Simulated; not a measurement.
Ideal-gas functions of BH5OSi, SMILES `BO[SiH3]` at 800 K and 1 bar, from a frequency run at PBE0-D4/def2-TZVP.

Molar mass 59.94 g/mol, point group Cs (symmetry number 1), electronic degeneracy 1, moments of inertia 11.876, 86.784, 92.718 u Å². Harmonic wavenumbers (cm⁻¹, unscaled): 92, 203, 279, 714, 728, 758, 949, 954, 966, 1021, 1059, 1229, 1396, 2233, 2252, 2253, 2537, 2634.

Use S(trans) = R[1.5 ln M + 2.5 ln T − 1.1517]; rotational temperatures θ = 24.2544 K / I; S(rot) = R[ln(√π/σ · √(T³/θAθBθC)) + 1.5]; for each mode x = 1.438777 ν̃/T, S = R[x/(eˣ − 1) − ln(1 − e⁻ˣ)] and H = RT x/(eˣ − 1); 1 cm⁻¹ = 0.0119627 kJ/mol; R = 8.31446 J/(mol·K).

By hand: the entropy, in J/(mol·K).

Translation 180.4. Rotation: θ = 2.0423, 0.2795, 0.2616 K, giving 108.5. Vibration, mode by mode: 23.28, 16.74, 14.13, 6.78, 6.64, 6.35, 4.81, 4.78, 4.69, 4.34, 4.11, 3.23, 2.55, 0.76, 0.74, 0.74, 0.49, 0.42, in all 105.6. Electronic 0.0. Sum 394.5 J/(mol·K).

By hand: H − E and G − E in kJ/mol, counted from the electronic energy.

Zero-point energy ½ × 22257 × 0.0119627 = 133.1; thermal vibration 43.7; translation, rotation and pV give 4 RT = 26.6. H − E = 203.4 kJ/mol, and G − E = 203.4 − 800 × 394.5/1000 = -112.2 kJ/mol.

Vibration gives 27 % of the entropy, 23.3 J/(mol·K) of it from the mode under 150 cm⁻¹: soft modes count most, and the harmonic formula is weakest for them.

Wall-clock times of runs on this molecule (8 atoms): PBE0-D4/def2-TZVP relaxation, 10 s; PBE0-D4/def2-TZVP vibrational analysis, 25 s. They ran on 4 threads of Arm Neoverse V2. The hosts were shared, so the times are rough. The program was a development build.
